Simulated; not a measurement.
Geometry (Å), basis STO-3G:
```xyz
8

C     -0.00155     1.50197    -0.45167
S     -0.01240     0.12323     0.57977
C      0.01896    -1.47872    -0.43191
H      0.91935     1.64261    -1.02669
H     -0.90074     1.62984    -1.06290
H      0.01149    -2.34173     0.24816
H     -0.85846    -1.52720    -1.08442
H      0.92224    -1.51471    -1.04900
```

Output of a run of the program:

```
WARN dft: RAYON_NUM_THREADS=4 ignored (pool sized by the plan → 4); use --threads N
Functional definition: PBE0
integrals: 0.01 GiB planned
302 factors; integrals over basis functions are off by at most 3.0e-5 eV
mean field: 0.08 GiB planned
mean field evaluation 1: about -12831.1943 eV, gradient 2.0e1 eV
mean field evaluation 2: about -12825.1112 eV, gradient 4.9e1 eV
mean field evaluation 4: about -12832.9108 eV, gradient 1.3e0 eV
mean field evaluation 8: about -12832.9003 eV, gradient 8.5e-3 eV
mean field -12832.90029732 eV, -471.6003874743 hartree, gradient 3.9e-6 eV, S^2 0.000000; 0 other end points of the search recorded, 0 dependent functions left out
reference -12832.90031126 eV, -471.6003879866 hartree; 17, 17 occupied and 7, 7 virtual orbitals, 302 factors
Total energy: -12832.90031126 eV, -471.6003879866 hartree
```

**Question.** Write an input that produces this run.

**Answer.** This is not unique; one that fits is 
Input:
```yaml
crystal:
  periodic: [false, false, false]
  atoms:
    - {symbol: C, position_ang: [-0.00155029, 1.50196649, -0.45166829]}
    - {symbol: S, position_ang: [-0.01239716, 0.12323346, 0.57976964]}
    - {symbol: C, position_ang: [0.01896339, -1.47872388, -0.43190787]}
    - {symbol: H, position_ang: [0.91934809, 1.64260953, -1.02669247]}
    - {symbol: H, position_ang: [-0.90073509, 1.62984334, -1.06289763]}
    - {symbol: H, position_ang: [0.01148869, -2.34173312, 0.24815888]}
    - {symbol: H, position_ang: [-0.85846291, -1.52720035, -1.08442388]}
    - {symbol: H, position_ang: [0.92223725, -1.51471040, -1.04900214]}
basis:
  gaussian:
    orbitals: STO-3G
hamiltonian:
  xc: {name: PBE0}
total_charge: -1
```
